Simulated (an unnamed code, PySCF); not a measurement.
System: C$_{5}$H$_{12}$O (charge 0, singlet). 
Geometry from a B3LYP-D3(BJ)/def2-TZVP (unnamed code) optimisation:
SMILES: CC(CCO)C
```xyz
18

C     -2.0355     0.9496     0.7104
C     -0.9011    -0.0693     0.5970
C     -1.4080    -1.3676    -0.0351
C      0.2782     0.5358    -0.1727
C      1.5162    -0.3390    -0.2177
O      2.5600     0.4114    -0.8379
H     -2.4179     1.2131    -0.2796
H     -1.6967     1.8691     1.1917
H     -2.8682     0.5502     1.2930
H     -0.5554    -0.3002     1.6121
H     -2.2722    -1.7535     0.5096
H     -1.7168    -1.1960    -1.0702
H     -0.6467    -2.1488    -0.0395
H     -0.0304     0.7642    -1.1980
H      0.5608     1.4865     0.2877
H      1.8025    -0.6282     0.8026
H      1.3215    -1.2571    -0.7829
H      3.3400    -0.1469    -0.9143
```

PBE beside other levels, property by property. Correlated levels leave the core frozen unless marked. UHF or UKS for open shells. Spin-orbit coupling is left out. No relativistic terms. CBS marks a two-point X^-3 extrapolation of the correlation energy; Hartree-Fock from the larger set. [CCSD(T)-MP2]/basis is that difference in the basis named. Rows marked 298 K are enthalpies with B3LYP-D3(BJ) harmonic zero-point and thermal terms from PySCF. Enthalpies of formation rest on the atoms' values in the G2/97 table (older ones for B and Si), with no core term in the frozen-core levels. The coupled-cluster column (unnamed code) is a level with limits of its own: (a) RI-MP2/CBS(cc-pVTZ,cc-pVQZ)+[CCSD(T)-MP2]/cc-pVTZ; (b) CCSD(T)/CBS(cc-pVTZ,cc-pVQZ).

```tsv
property	r2SCAN/def2-TZVPD (unnamed code)	B2PLYP-D3(BJ)/def2-TZVPD (unnamed code + dftd3)	RI-MP2/CBS(cc-pVTZ,cc-pVQZ) (unnamed code)	coupled cluster	measured
proton affinity at O, enthalpy at 298 K, to CC(C)CC[OH2+] (kcal/mol)	189.8	188.5	187.4	189.2 (a)	-
C-H bond dissociation enthalpy, 298 K, to CC(C)[CH]CO + H atom (kcal/mol)	93.2	97.1	100.9	100.7 (a)	-
enthalpy of formation at 298 K by atomisation (kcal/mol)	-67.5	-52.7	-88.4	-69.1 (b)	-71.9
C-C bond dissociation enthalpy, 298 K, to C[CH]C + [CH2]CO (kcal/mol)	75.3	83.2	94.0	88.4 (a)	-
```

Measured values: CRC Handbook, as tabulated in the package chemicals; they hold spin-orbit effects, and any other conformers, which all levels lack, and core correlation, which the frozen-core levels lack. This is an older compilation, not checked against later work.

**Question.** What does PBE/def2-TZVPD (unnamed code) give for each property, and on which side of the measured value, or else of coupled cluster, does it fall?

**Answer.** 
- proton affinity at O, enthalpy at 298 K, to CC(C)CC[OH2+]: PBE lies 0.9 kcal/mol below coupled cluster; PBE gives 188.3 kcal/mol.
- C-H bond dissociation enthalpy, 298 K, to CC(C)[CH]CO + H atom: PBE lies 6.8 kcal/mol below coupled cluster; PBE gives 93.9 kcal/mol.
- enthalpy of formation at 298 K by atomisation: PBE lies 18.4 kcal/mol below the measured value; PBE gives -90.3 kcal/mol.
- C-C bond dissociation enthalpy, 298 K, to C[CH]C + [CH2]CO: PBE lies 9.2 kcal/mol below coupled cluster; PBE gives 79.2 kcal/mol.
